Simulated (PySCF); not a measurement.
Start geometry of `CC(C)C1CC1` from GFN2-xTB (Å):
```
atom  x, y, z in Å
C1    -1.4742   -0.2314    1.1695
C2    -0.5574    0.3927    0.1180
C3    -1.3325    0.6881   -1.1656
C4     0.6049   -0.5323   -0.1745
C5     1.8139   -0.5306    0.7106
C6     1.9029    0.0185   -0.6815
H7    -0.9238   -0.4264    2.0870
H8    -1.8783   -1.1736    0.8052
H9    -2.3039    0.4336    1.3976
H10   -0.1617    1.3353    0.5127
H11   -0.6808    1.1438   -1.9073
H12   -2.1589    1.3664   -0.9663
H13   -1.7359   -0.2322   -1.5827
H14    0.2958   -1.4921   -0.5730
H15    2.2996   -1.4700    0.9279
H16    1.8410    0.1703    1.5317
H17    1.9903    1.0885   -0.7969
H18    2.4503   -0.5424   -1.4240
```

Problem. What comes out of this run: PBE0-D3(BJ)/def2-SVP geometry optimisation, gas phase (PySCF 2.14.0)?

Solution. 
```
atom  x, y, z in Å
C1    -1.5611   -0.3882    1.0847
C2    -0.6535    0.2191    0.0205
C3    -1.4224    0.5417   -1.2559
C4     0.5225   -0.6878   -0.2699
C5     1.7305   -0.6782    0.6170
C6     1.8152   -0.1241   -0.7770
H7    -1.0053   -0.5943    2.0122
H8    -1.9897   -1.3417    0.7340
H9    -2.3995    0.2822    1.3304
H10   -0.2428    1.1651    0.4209
H11   -0.7666    1.0019   -2.0107
H12   -2.2569    1.2332   -1.0605
H13   -1.8471   -0.3749   -1.6979
H14    0.2347   -1.6658   -0.6762
H15    2.2319   -1.6247    0.8348
H16    1.7411    0.0332    1.4487
H17    1.8842    0.9623   -0.8896
H18    2.3753   -0.6856   -1.5291
```

The energy falls by 1.1 kcal/mol over 4 energy and gradient evaluations, the largest force component goes from 0.0121 to 1.1e-04 Eh/bohr, and the atoms move by 0.021 Å rms after alignment. Among the bonds, C1–H8, C1–H9, C3–H12, C3–H13, C5–H16 and C6–H17 change most and about equally (+0.014 to +0.015 Å). Bonds longer at the end by more than 0.005 Å: 12 of 18; shorter: 0. Rotational constants go from 5764, 2612, 1996 to 5712, 2604, 1985 MHz. The orientation of the end geometry is arbitrary; only internal coordinates are fixed.

The run used 144 basis functions and 24 SCF cycles in all. The run took 29 s on one thread of an Arm Neoverse V2, on a shared host.

Whether it is a minimum is left open (no frequencies). One conformer, not necessarily the lowest.
